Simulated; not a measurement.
Geometry (Å), basis cc-pVQZ:
```xyz
4

C      0.08838     0.08579     0.08813
H     -0.59583    -0.58847     0.64981
H      0.64811    -0.59180    -0.59439
H     -0.58255     0.66551    -0.58421
```

Output of a run of the program:

```
Functional definition: HF
integrals: 0.04 GiB planned
129 factors; integrals over basis functions are off by at most 4.3e0 eV
297 factors; integrals over basis functions are off by at most 5.0e-1 eV
mean field: 0.18 GiB planned
mean field evaluation 1: about -1074.7159 eV, gradient 1.2e1 eV
mean field evaluation 2: about -1075.2200 eV, gradient 3.2e0 eV
mean field evaluation 4: about -1075.2866 eV, gradient 3.2e-1 eV
mean field evaluation 8: about -1075.2890 eV, gradient 2.8e-6 eV
mean field -1075.28898174 eV, -39.5161412219 hartree, gradient 2.8e-6 eV, S^2 0.000000; 0 other end points of the search recorded, 0 dependent functions left out
1 core orbitals not correlated
reference -1075.28898174 eV, -39.5161412219 hartree; 4, 4 occupied and 140, 140 virtual orbitals, 297 factors
second order -6.01871692 eV of doubles, -0.00000000 eV of singles
Total energy: -1081.30769865 eV, -39.7373249888 hartree
```

**Question.** Write an input that produces this run.

**Answer.** One answer among several that fit: 
```yaml
crystal:
  periodic: [false, false, false]
  atoms:
    - {symbol: C, position_ang: [0.08837911, 0.08579245, 0.08813120]}
    - {symbol: H, position_ang: [-0.59583251, -0.58847006, 0.64981294]}
    - {symbol: H, position_ang: [0.64811021, -0.59179503, -0.59439216]}
    - {symbol: H, position_ang: [-0.58255235, 0.66551036, -0.58420799]}
basis:
  gaussian:
    orbitals: cc-pVQZ
    fitting: {mean_field: def2-universal-jkfit, correlation: cc-pVQZ-RIFIT.json}
total_charge: -1
magnetization: {spin_polarized: false}
correlation: {method: mp2, electrons: outside_noble_gas}
``` A basis named .json is the Basis Set Exchange file of that set.

Keys are those of the program.
